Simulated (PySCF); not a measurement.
Gas-phase reaction: 3 CH₃COOH ⇌ C₃H₆ (cyclic) + 3 HCOOH

Energies from PySCF, thermal terms from the rigid-rotor harmonic-oscillator model, ideal gas at 1 bar. The comparison is the NASA 1993 polynomial table, which mixes measured and estimated data. † marks an energy on the PBE0/def2-TZVP geometry and frequencies; other levels use their own. CCSD(T) freezes the core. 6-31G* has spherical d functions here. All species are closed-shell singlets. B3LYP is the form with VWN-RPA correlation. CCSD(T) isn't extrapolated to the basis-set limit; its ΔH°(298 K) is 207.1 kJ in def2-SVP and 206.9 kJ in def2-TZVPP. The harmonic model lacks anharmonicity and excited electronic states, which grow with temperature; levels with a mode under 35 cm⁻¹ are left out. Internal rotation in CH₃COOH, HCOOH is treated as a harmonic vibration of one conformer, which makes the entropy rough.

ΔH° and ΔS° at 298 K: table 214 kJ, 134 J/K; B3LYP/6-31G* 214 kJ, 118 J/K; CCSD(T)/def2-SVP† 207 kJ, 118 J/K; CCSD(T)/def2-TZVPP† 207 kJ, 118 J/K.

### Question
With the heat capacities included, give log10 K at 500, 800, 1000, 1400, 1800 K for each.

### Answer
```
T (K)  table  B3LYP/6-31G*  CCSD(T)/def2-SVP†  CCSD(T)/def2-TZVPP†
-----  -----  ------------  -----------------  -------------------
500    -15.4         -16.3              -15.6                -15.6
800     -7.0          -8.1               -7.7                 -7.7
1000    -4.2          -5.4               -5.1                 -5.1
1400    -1.0          -2.5               -2.2                 -2.2
1800     0.8          -0.9               -0.7                 -0.7
```
Ten kJ in ΔG° is worth 1.04 decades in K at 500 K and 0.29 at 1800 K. Holding ΔH° and ΔS° at their 298 K values would give 0.8 (table), 0.0 (B3LYP/6-31G*), 0.1 (CCSD(T)/def2-SVP†) at 1800 K.
